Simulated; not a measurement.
# fcc Al

All values below come from PBE (PAW).

Numerical settings: plane-wave cutoff 500 eV, 16×16×1 k mesh (along the axes of the cell as run), Fermi–Dirac smearing 0.1 eV, scalar-relativistic PAW data made under PBE.

Cell: relaxed at this level.

- surface energy of the (210) face = 1.03 J/m²
- work function of the (210) face = 4.23 eV

The slab of 20 atoms is relaxed and unreconstructed.

The computed numbers hold no vibrational or temperature effects.

Cost on a shared machine: very roughly 28 core-minutes.

The program is a code for electronic structure.
